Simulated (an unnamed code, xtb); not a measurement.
PBE-D3(BJ) against CCSD(T) for methanol, multiplicity 1. Each level is taken at its own relaxed geometries (xtb for GFN-FF, GFN1-xTB, GFN2-xTB; the unnamed code for the rest; where no basis is named, def2-TZVP; correlated levels with the program's default frozen cores; DFT functionals carry a dispersion term only where D3 is named).

The structure compared is the lowest at CCSD(T) among those that both levels reach and that pass the checks made (modes over 15 cm⁻¹, clear bonding, no singlet with degenerate open orbitals and, where defined, T1 under 0.022 for singlets or 0.03 for open shells and <S²> within 0.1 of the pure value). Its geometry at CCSD(T):

```xyz
6

C     -0.3612     0.0015     0.0123
O      0.9328    -0.4270    -0.3931
H     -0.5139    -0.1146     1.0925
H     -1.0810    -0.6322    -0.5082
H     -0.5546     1.0456    -0.2636
H      1.5781     0.1267     0.0601
```
Charge 0, spin multiplicity 1.

| quantity | GFN-FF | GFN1-xTB | GFN2-xTB | BLYP/6-31G* | PBE-D3(BJ) | PBE0-D3(BJ) | MP2 | CCSD(T) |
|---|---|---|---|---|---|---|---|---|
| mean C–H bond (Å) | 1.092 | 1.097 | 1.093 | 1.107 | ? | 1.095 | 1.092 | 1.095 |
| mean O–C bond (Å) | 1.398 | 1.409 | 1.406 | 1.435 | ? | 1.409 | 1.420 | 1.422 |
| mean O–H bond (Å) | 0.985 | 0.965 | 0.963 | 0.980 | ? | 0.959 | 0.963 | 0.963 |
| highest mode (cm⁻¹) | - | 3650 | 3559 | 3589 | ? | 3880 | 3843 | 3822 |
| harmonic zero-point energy (kcal/mol) | - | 31.46 | 31.15 | 31.25 | ? | 32.27 | 32.60 | 32.28 |

Estimate the withheld PBE-D3(BJ) values from the levels shown.


- mean C–H bond (Å), PBE-D3(BJ): 1.103
- mean O–C bond (Å), PBE-D3(BJ): 1.426
- mean O–H bond (Å), PBE-D3(BJ): 0.971
- highest mode (cm⁻¹), PBE-D3(BJ): 3710
- harmonic zero-point energy (kcal/mol), PBE-D3(BJ): 31.15

PBE-D3(BJ) − CCSD(T): mean C–H bond (Å) +0.008; mean O–C bond (Å) +0.004; mean O–H bond (Å) +0.008; highest mode (cm⁻¹) -112; harmonic zero-point energy (kcal/mol) -1.13.

A dash: that level gave no like point that passes the checks, or, for GFN-FF, its modes and saddle points are not compared.

The ab initio and DFT runs are restricted. CCSD(T) started from a stationary point reached with frozen-core MP2/def2-TZVP. Only some starts were tried; other isomers or loose complexes may lie lower. Modes are matched by rank, not by symmetry. 

CCSD(T) is a level with limits of its own, so these are differences from it and not errors. Differences are taken before rounding.
GFN-FF builds its bonding topology from the geometry at which each relaxation starts.
Bonds are judged by distance (1.2 times the sum of covalent radii, 1.32 for bridging hydrogen, 1.5 where pieces are held stiffly; atoms across a flat four-ring of two O, N, S or halogen bridges, and doubly bridged s-block atoms, are not joined).
